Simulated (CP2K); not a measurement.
# MP2/def2-TZVPP run of BNH4 (SMILES BN)

Aim: the energy change on altering one bond length of BNH4 at MP2/def2-TZVPP, from 2 runs. 

Program for the calculation: CP2K 2026.2.

### Step 1. Starting point

BNH4: 6 atoms, total charge 0, spin state singlet. SMILES: `BN`. Geometry: relaxed at PBE0-D4/def2-TZVP.

Bond lengths: B1–N2 1.385 Å, B1–H3 1.197 Å, B1–H4 1.197 Å, N2–H5 1.006 Å, N2–H6 1.006 Å. Angles: B1–N2–H5 123.2°, B1–N2–H6 123.2°, N2–B1–H3 119.0°, N2–B1–H4 119.0°, H5–N2–H6 113.5°, H3–B1–H4 122.0°.

### Step 2. The energy at MP2/def2-TZVPP

molecule.xyz reads:

```xyz
6

B     -0.128200    -0.679600    -0.025600
N      0.146100     0.677400     0.010800
H      0.225800    -1.368000     0.887500
H     -0.712000    -1.128700    -0.969200
H     -0.121600     1.313700    -0.720800
H      0.632000     1.121400     0.771300
```

run.inp reads:

```
&FORCE_EVAL
  METHOD Quickstep
  &DFT
    BASIS_SET_FILE_NAME ./def2_tzvpp.basis
    POTENTIAL_FILE_NAME POTENTIAL
    &QS
      METHOD GAPW
      EPS_DEFAULT 1.0E-10
    &END QS
    &MGRID
      CUTOFF 280
      REL_CUTOFF 50
      NGRIDS 4
    &END MGRID
    &POISSON
      PERIODIC NONE
      POISSON_SOLVER MULTIPOLE
    &END POISSON
    &SCF
      SCF_GUESS ATOMIC
      EPS_SCF 1.0E-06
      MAX_SCF 50
      &OT
        MINIMIZER DIIS
        PRECONDITIONER FULL_ALL
      &END OT
      &OUTER_SCF
        EPS_SCF 1.0E-06
        MAX_SCF 10
      &END OUTER_SCF
    &END SCF
    &XC
      &XC_FUNCTIONAL NONE
      &END XC_FUNCTIONAL
      &HF
        FRACTION 1
        &SCREENING
          EPS_SCHWARZ 1.0E-10
        &END SCREENING
        &MEMORY
          MAX_MEMORY 1050
        &END MEMORY
      &END HF
      &WF_CORRELATION
        &MP2
          METHOD DIRECT_CANONICAL
        &END MP2
        MEMORY 900
      &END WF_CORRELATION
    &END XC
    &PRINT
      &MOMENTS
        PERIODIC F
        REFERENCE COM
        MAX_MOMENT 1
      &END MOMENTS
      &MO_CUBES
        NLUMO 5
        NHOMO -1
        WRITE_CUBE F
      &END MO_CUBES
      &LOWDIN ON
      &END LOWDIN
      &HIRSHFELD OFF
      &END HIRSHFELD
    &END PRINT
  &END DFT
  &SUBSYS
    &CELL
      ABC 8.3 9.7 8.9
      PERIODIC NONE
    &END CELL
    &TOPOLOGY
      COORD_FILE_NAME molecule.xyz
      COORD_FILE_FORMAT XYZ
      &CENTER_COORDINATES
      &END CENTER_COORDINATES
    &END TOPOLOGY
    &KIND B
      BASIS_SET def2-TZVPP
      POTENTIAL ALL
      LEBEDEV_GRID 194
      RADIAL_GRID 100
    &END KIND
    &KIND N
      BASIS_SET def2-TZVPP
      POTENTIAL ALL
      LEBEDEV_GRID 194
      RADIAL_GRID 100
    &END KIND
    &KIND H
      BASIS_SET def2-TZVPP
      POTENTIAL ALL
      LEBEDEV_GRID 194
      RADIAL_GRID 100
    &END KIND
  &END SUBSYS
&END FORCE_EVAL

&GLOBAL
  PROJECT_NAME run
  RUN_TYPE ENERGY
  PRINT_LEVEL MEDIUM
&END GLOBAL
```

Run with:

```console
$ OMP_NUM_THREADS=1 cp2k.psmp -i run.inp > run.out 2>&1
```

Standard output, shortened:

```text
CP2K| version string:                                       CP2K version 2026.2
[...]
 GLOBAL| Method name                                                        CP2K
[...]
 GLOBAL| Run type                                                         ENERGY
[...]
 DFT| Spin restricted Kohn-Sham (RKS) calculation                            RKS
 DFT| Multiplicity                                                             1
[...]
 DFT| Charge                                                                   0
[...]
 QS| Method:                                                                GAPW
[...]
 QS| Density cutoff [a.u.]:                                                140.0
[...]
 QS| Relative density cutoff [a.u.]:                                        25.0
[...]
                             - Atoms:                                          6
[...]
                             - Spherical basis functions:                    118
[...]
 Number of electrons:                                                         16
[...]
     1 OT DIIS     0.15E+00    5.9     0.18672170       -77.0577818676 -7.71E+01
[...]
    20 OT DIIS     0.15E+00    0.6     0.00000051       -81.5297346012 -6.69E-10
  *** SCF run converged in    20 steps ***
[...]
  Overlap energy of the core charge distribution:               0.00001713989944
  Self energy of the core charge distribution:                -69.69381038746909
  Core Hamiltonian energy:                                    -11.79138207454152
  Hartree energy:                                              26.43829171870152
  Exchange-correlation energy:                                  0.00000000000000
  Hartree-Fock Exchange energy:                               -11.95954188890543
[...]
                     Mulliken Population Analysis
 #  Atom  Element  Kind  Atomic population                           Net charge
       1     B        1          4.839042                              0.160958
       2     N        2          7.418110                             -0.418110
       3     H        3          1.065806                             -0.065806
       4     H        3          1.064995                             -0.064995
       5     H        3          0.806009                              0.193991
       6     H        3          0.806038                              0.193962
 # Total charge                             16.000000                  0.000000
[...]
  Dipole moment [Debye]
    X=  0.3435828E+00 Y=  0.1698785E+01 Z=  0.4474317E-01  Total=      1.7337595
[...]
 WARNING : did not converge in ot_eigensolver
 number of iterations          299  exceeded maximum
 current gradient / target gradient   1.2419404781454045E-003  /    1.0000000000000001E-005
[...]
 HOMO - LUMO gap [eV] :   15.263620
[...]
 ENERGY| Total FORCE_EVAL ( QS ) energy [hartree]            -81.893303415307784
[...]
```

It took 25 s on 1 thread of Arm Neoverse V1, shared host; peak memory 0.54 GiB.

### Step 3. The distorted shape at the same level

molecule.xyz reads:

```xyz
6

B     -0.169352    -0.883187    -0.031061
N      0.146100     0.677400     0.010800
H      0.184648    -1.571587     0.882039
H     -0.753152    -1.332287    -0.974661
H     -0.121600     1.313700    -0.720800
H      0.632000     1.121400     0.771300
```

calc.inp reads:

```
&GLOBAL
   PROJECT_NAME calc
   RUN_TYPE ENERGY
   PRINT_LEVEL MEDIUM
&END GLOBAL

&FORCE_EVAL
   METHOD QS
   &DFT
      BASIS_SET_FILE_NAME ./def2_tzvpp.basis
      POTENTIAL_FILE_NAME POTENTIAL
      CHARGE 0
      MULTIPLICITY 1
      &QS
         METHOD GAPW
         EPS_DEFAULT 1.0E-10
      &END QS
      &MGRID
         CUTOFF 280
         REL_CUTOFF 50
         NGRIDS 4
      &END MGRID
      &POISSON
         PERIODIC NONE
         POISSON_SOLVER MULTIPOLE
      &END POISSON
      &SCF
         SCF_GUESS ATOMIC
         EPS_SCF 1.0E-07
         MAX_SCF 150
         ADDED_MOS 3
         &DIAGONALIZATION
            ALGORITHM STANDARD
         &END DIAGONALIZATION
         &MIXING
            METHOD DIRECT_P_MIXING
            ALPHA 0.4
         &END MIXING
      &END SCF
      &XC
         &XC_FUNCTIONAL NONE
         &END XC_FUNCTIONAL
         &HF
            FRACTION 1
            &SCREENING
               EPS_SCHWARZ 1.0E-10
               SCREEN_ON_INITIAL_P F
            &END SCREENING
            &INTERACTION_POTENTIAL
               POTENTIAL_TYPE COULOMB
            &END INTERACTION_POTENTIAL
            &MEMORY
               MAX_MEMORY 1050
            &END MEMORY
         &END HF
         &WF_CORRELATION
            &MP2
               METHOD DIRECT_CANONICAL
            &END MP2
            MEMORY 900
         &END WF_CORRELATION
      &END XC
      &PRINT
         &MOMENTS
            PERIODIC F
            REFERENCE COM
            MAX_MOMENT 1
         &END MOMENTS
         &MO ON
            ENERGIES T
            OCCUPATION_NUMBERS T
            NDIGITS 6
            &EACH
               QS_SCF 0
            &END EACH
            ADD_LAST NUMERIC
         &END MO
         &LOWDIN ON
         &END LOWDIN
         &HIRSHFELD OFF
         &END HIRSHFELD
         &MO_MOLDEN ON
            NDIGITS 8
         &END MO_MOLDEN
      &END PRINT
   &END DFT
   &SUBSYS
      &CELL
         ABC [angstrom] 8.4 9.9 8.9
         PERIODIC NONE
      &END CELL
      &TOPOLOGY
         COORD_FILE_NAME molecule.xyz
         COORD_FILE_FORMAT XYZ
         &CENTER_COORDINATES
         &END CENTER_COORDINATES
      &END TOPOLOGY
      &KIND B
         BASIS_SET def2-TZVPP
         POTENTIAL ALL
         LEBEDEV_GRID 194
         RADIAL_GRID 100
      &END KIND
      &KIND N
         BASIS_SET def2-TZVPP
         POTENTIAL ALL
         LEBEDEV_GRID 194
         RADIAL_GRID 100
      &END KIND
      &KIND H
         BASIS_SET def2-TZVPP
         POTENTIAL ALL
         LEBEDEV_GRID 194
         RADIAL_GRID 100
      &END KIND
   &END SUBSYS
&END FORCE_EVAL
```

Run with:

```console
$ OMP_NUM_THREADS=1 cp2k.psmp -i calc.inp > calc.out 2>&1
```

Standard output, shortened:

```text
CP2K| version string:                                       CP2K version 2026.2
[...]
 GLOBAL| Method name                                                        CP2K
[...]
 GLOBAL| Run type                                                         ENERGY
[...]
 DFT| Spin restricted Kohn-Sham (RKS) calculation                            RKS
 DFT| Multiplicity                                                             1
[...]
 DFT| Charge                                                                   0
[...]
 QS| Method:                                                                GAPW
[...]
 QS| Density cutoff [a.u.]:                                                140.0
[...]
 QS| Relative density cutoff [a.u.]:                                        25.0
[...]
                             - Atoms:                                          6
[...]
                             - Spherical basis functions:                    118
[...]
 Number of electrons:                                                         16
[...]
     1 P_Mix/Diag. 0.40E+00    5.8     0.34218800       -81.6101367559 -8.16E+01
[...]
    16 DIIS/Diag.  0.38E-07    0.6     8.8362E-09       -81.5045940879 -2.84E-14
  *** SCF run converged in    16 steps ***
[...]
  Overlap energy of the core charge distribution:               0.00001027952349
  Self energy of the core charge distribution:                -69.69381038746909
  Core Hamiltonian energy:                                    -12.05442067552464
  Hartree energy:                                              26.70647368437522
  Exchange-correlation energy:                                  0.00000000000000
  Hartree-Fock Exchange energy:                               -11.87258802199277
[...]
  Dipole moment [Debye]
    X=  0.1640774E+00 Y=  0.8189382E+00 Z=  0.2165984E-01  Total=      0.8354941
[...]
 ENERGY| Total FORCE_EVAL ( QS ) energy [hartree]            -81.869473923209142
[...]
```

Wall time 21 s (1 thread of Arm Neoverse V1, shared host); peak memory 0.53 GiB.

### Step 4. Results

At MP2/def2-TZVPP:

| quantity | value |
| --- | --- |
| first shape: total energy | -81.89330 Eh |
| first shape: dipole moment (of the density that the program reports) | 1.73 D |
| first shape: HOMO energy (Hartree–Fock orbitals) | -11.97 eV |
| first shape: LUMO energy (Hartree–Fock orbitals) | 3.30 eV |
| first shape: HOMO–LUMO gap (Hartree–Fock orbitals) | 15.26 eV |
| first shape: correlation energy | -363.6 mEh |
| distorted shape: total energy | -81.86947 Eh |
| distorted shape: dipole moment (of the density that the program reports) | 0.84 D |
| distorted shape: HOMO energy (Hartree–Fock orbitals) | -11.01 eV |
| distorted shape: LUMO energy (Hartree–Fock orbitals) | 2.70 eV |
| distorted shape: HOMO–LUMO gap (Hartree–Fock orbitals) | 13.70 eV |
| distorted shape: correlation energy | -364.9 mEh |
| energy change with the B1–N2 bond stretched from 1.385 to 1.593 Å | 0.648 eV |

In words: With the B1–N2 bond stretched from 1.385 to 1.593 Å the energy rises by 0.65 eV (15.0 kcal/mol). The first shape isn't relaxed at this level, so the change isn't measured from a minimum.
